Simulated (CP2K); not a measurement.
# A workflow on C2H6FNO (SMILES CNC(O)F)

We compute a geometry optimisation (IPEA1-xTB), then the harmonic vibrations of C2H6FNO. 

The results are computed with CP2K 2026.2.

1 further run of the same task is left out (set aside as unsound or not needed).

**1. The structure to begin with**

The species is C2H6FNO (11 atoms), meant as a singlet with charge 0. As SMILES, `CNC(O)F`. Geometry: relaxed at GFN2-xTB. This is one conformer, not always the lowest. The run starts from this shape.

Bond lengths: C1–N2 1.458 Å, N2–C3 1.412 Å, C3–O4 1.351 Å, C3–F5 1.430 Å, C1–H6 1.097 Å, C1–H7 1.090 Å, C1–H8 1.087 Å, N2–H9 1.012 Å, C3–H10 1.096 Å, O4–H11 0.966 Å. Some angles: C1–N2–C3 116.1°, N2–C3–O4 115.2°, N2–C3–F5 110.0°, O4–C3–F5 107.9°, C1–N2–H9 110.8°, C3–N2–H9 110.2°, N2–C1–H6 112.9°, N2–C1–H7 109.2°, N2–C1–H8 108.1°, N2–C3–H10 110.3°.

**2. A geometry optimisation at IPEA1-xTB (run 1)**

File qs.inp:

```
&GLOBAL
   PROJECT_NAME qs
   RUN_TYPE GEO_OPT
   PRINT_LEVEL LOW
&END

&FORCE_EVAL
   METHOD QUICKSTEP
   &DFT
      &QS
         METHOD XTB
         EPS_DEFAULT 1.0E-10
         &XTB
            GFN_TYPE TBLITE
            &TBLITE
               METHOD IPEA1
            &END
            CHECK_ATOMIC_CHARGES F
         &END
      &END
      &POISSON
         PERIODIC NONE
         POISSON_SOLVER ANALYTIC
      &END
      &SCF
         SCF_GUESS ATOMIC
         EPS_SCF 1.0E-07
         MAX_SCF 150
         ADDED_MOS 8
         &DIAGONALIZATION
            ALGORITHM STANDARD
         &END
         &MIXING
            METHOD DIRECT_P_MIXING
            ALPHA 0.4
         &END
         &SMEAR ON
            METHOD FERMI_DIRAC
            ELECTRONIC_TEMPERATURE [K] 300
         &END
      &END
      &PRINT
         &MOMENTS
            PERIODIC F
            REFERENCE COM
            MAX_MOMENT 1
         &END
         &MULLIKEN OFF
         &END
         &HIRSHFELD OFF
         &END
      &END
   &END
   &SUBSYS
      &CELL
         ABC 12 10 11.4
         PERIODIC NONE
      &END
      &COORD
         C     -1.257980     0.104470     0.276030
         N      0.042710    -0.349390     0.752620
         C      1.134180    -0.127590    -0.115200
         O      1.019730    -0.691530    -1.338060
         F      1.336840     1.276080    -0.296670
         H     -1.259160     1.159160    -0.023890
         H     -1.567040    -0.514340    -0.566790
         H     -1.978900    -0.036100     1.077070
         H      0.242360     0.028970     1.669440
         H      2.062460    -0.489030     0.342230
         H      0.224800    -0.360700    -1.776780
      &END
      &TOPOLOGY
         &CENTER_COORDINATES
         &END
      &END
   &END
&END

&MOTION
   &GEO_OPT
      OPTIMIZER BFGS
      MAX_ITER 100
      MAX_FORCE 1.0E-04
      RMS_FORCE 6.7E-05
   &END
   &PRINT
      &TRAJECTORY
         &EACH
            GEO_OPT 1
         &END
      &END
      &FORCES ON
         &EACH
            GEO_OPT 1
         &END
      &END
      &RESTART OFF
      &END
      &RESTART_HISTORY OFF
      &END
   &END
&END
```

Command:

```console
$ OMP_NUM_THREADS=1 cp2k.psmp -i qs.inp > qs.out 2>&1
```

The program printed:

```text
CP2K| version string:                                       CP2K version 2026.2
[...]
 GLOBAL| Method name                                                        CP2K
[...]
 GLOBAL| Run type                                                        GEO_OPT
[...]
                             - Atoms:                                         11
[...]
                             - Spherical basis functions:                     37
[...]
 Number of electrons:                                                         32
[...]
  *** SCF run converged in    19 steps ***
[...]
 ENERGY| Total FORCE_EVAL ( QS ) energy [hartree]            -22.193515795171756
[...]
 OPT| Step number                                                              0
[...]
 OPT| Total energy [hartree]                                      -22.1935157952
[...]
 OPT| Step number                                                             29
[...]
 OPT| Total energy [hartree]                                      -22.1952222833
[...]
 OPT| Step number                                                             30
[...]
 OPT| Total energy [hartree]                                      -22.1952223332
[...]
 ***                    GEOMETRY OPTIMIZATION COMPLETED                      ***
[...]
  *** SCF run converged in     1 steps ***
[...]
  Fermi energy:                                                -0.25029064415157
[...]
 TB_DIPOLE| Moment [Debye]         -1.26143658      -0.70094433       1.13860462
 TB_DIPOLE| Derivative [a.u.]       0.00000000       0.00000000       0.00000000
 ENERGY| Total FORCE_EVAL ( QS ) energy [hartree]            -22.195222333169035
[...]
```

It took 1.8 s on 1 thread of Intel Xeon Platinum 8488C (Sapphire Rapids), shared host; peak memory 0.19 GiB.

Steps, from the record of the run:

| step | energy from the first frame kept (eV) | largest force (eV/Å) |
| --- | --- | --- |
| 1 | 0.0000 | 0.6191 |
| 3 | -0.0162 | 0.1342 |
| 5 | -0.0202 | 0.0808 |
| 7 | -0.0227 | 0.1373 |
| 9 | -0.0256 | 0.0746 |
| 11 | -0.0269 | 0.0478 |
| 13 | -0.0288 | 0.0695 |
| 15 | -0.0303 | 0.0785 |
| 17 | -0.0327 | 0.1055 |
| 19 | -0.0339 | 0.0798 |
| 21 | -0.0352 | 0.0766 |
| 23 | -0.0366 | 0.0871 |
| 25 | -0.0373 | 0.0470 |
| 27 | -0.0377 | 0.0326 |
| 29 | -0.0377 | 0.0068 |
| 31 | -0.0377 | 0.0015 |

After the run. Bond lengths: C1–N2 1.458 Å, N2–C3 1.423 Å, C3–O4 1.352 Å, C3–F5 1.450 Å, C1–H6 1.096 Å, C1–H7 1.090 Å, C1–H8 1.091 Å, N2–H9 1.020 Å, C3–H10 1.089 Å, O4–H11 0.965 Å. Some angles: C1–N2–C3 114.8°, N2–C3–O4 114.7°, N2–C3–F5 108.1°, O4–C3–F5 108.7°, C1–N2–H9 109.8°, C3–N2–H9 109.4°, N2–C1–H6 111.6°, N2–C1–H7 109.6°, N2–C1–H8 108.8°, N2–C3–H10 111.2°.

**3. Vibrational wavenumbers at IPEA1-xTB (run 2)**

File qs.inp:

```
&global
 project qs
 run_type VIBRATIONAL_ANALYSIS
 print_level LOW
&end

&force_eval
 method QUICKSTEP
 &dft
  &qs
   method XTB
   eps_default 1.0E-10
   &xtb
    gfn_type TBLITE
    &tblite
     method IPEA1
    &end
    check_atomic_charges F
   &end
  &end
  &poisson
   periodic NONE
   poisson_solver ANALYTIC
  &end
  &scf
   scf_guess ATOMIC
   eps_scf 1.0E-08
   max_scf 150
   added_mos 8
   &diagonalization
    algorithm STANDARD
   &end
   &mixing
    method DIRECT_P_MIXING
    alpha 0.4
   &end
   &smear ON
    method FERMI_DIRAC
    electronic_temperature [K] 300
   &end
  &end
  &print
   &moments
    periodic F
    reference COM
    max_moment 1
   &end
   &mulliken OFF
   &end
   &hirshfeld OFF
   &end
  &end
 &end
 &subsys
  &cell
   abc 12.1 10.1 11.4
   periodic NONE
  &end
  &coord
   C      4.716770     4.881702     6.056626
   N      5.994023     4.329788     6.492389
   C      7.083026     4.575879     5.610505
   O      7.038297     3.881652     4.451310
   F      7.102747     5.992833     5.304501
   H      4.715994     5.977536     6.094388
   H      4.509266     4.559556     5.036630
   H      3.929775     4.506681     6.712317
   H      6.223840     4.683181     7.421207
   H      8.036849     4.389809     6.102217
   H      6.189826     4.006377     4.008226
  &end
  &topology
   &center_coordinates
   &end
  &end
 &end
&end

&vibrational_analysis
 dx 0.02
 intensities T
 nproc_rep 1
 &print
  &program_run_info ON
  &end
 &end
&end
```

Command:

```console
$ OMP_NUM_THREADS=1 cp2k.psmp qs.inp > qs.out
```

The program printed:

```text
CP2K| version string:                                       CP2K version 2026.2
[...]
 GLOBAL| Method name                                                        CP2K
[...]
 GLOBAL| Run type                                           VIBRATIONAL_ANALYSIS
[...]
                             - Atoms:                                         11
[...]
                             - Spherical basis functions:                     37
[...]
  Dipole moment [Debye]
    X=   -0.00512194 Y=   -0.00039867 Z=    0.01198591     Total=     0.01304052
 VIB|
[...]
 VIB|Frequency (cm^-1)  9.9552551420E+01    1.9609019217E+02    2.9845824829E+02
 VIB|IR int (KM/Mole)   1.3272165075E+00    8.8271908503E-01    1.9762398801E+00
[...]
 VIB|Frequency (cm^-1)  3.4590479430E+03    3.5320008864E+03    3.5402720225E+03
 VIB|IR int (KM/Mole)   1.2569423404E+01    1.2420691130E+00    6.5506093476E+00
[...]
 VIB|Frequency (cm^-1)  3.5555602592E+03    3.8775046693E+03    4.0315712255E+03
 VIB|IR int (KM/Mole)   1.1000360227E+01    5.5659234953E+00    1.3261968575E+01
[...]
```

Run time: 2.7 s. Hardware: 1 thread of Intel Xeon Platinum 8488C (Sapphire Rapids), shared host; peak memory 0.2 GiB.

**4. Outcome**

| quantity | value |
| --- | --- |
| run 1, IPEA1-xTB: total energy at the end | -22.19522 Eh |
| run 1, IPEA1-xTB: dipole moment (from atomic charges alone) | 1.84 D |
| run 2, IPEA1-xTB: lowest harmonic wavenumber | 100 cm⁻¹ |
| run 2, IPEA1-xTB: highest harmonic wavenumber | 4032 cm⁻¹ |
| run 2, IPEA1-xTB: zero-point energy | 258.4 kJ/mol |

**Reading.** The dipole (run 1, IPEA1-xTB) comes from point charges on the atoms alone, without atomic dipoles, so it is partial. The optimisation (run 1, IPEA1-xTB) took 30 steps and changed the energy by -0.046 eV. All 27 modes (run 2, IPEA1-xTB) are real, so the shape is a minimum at this level.
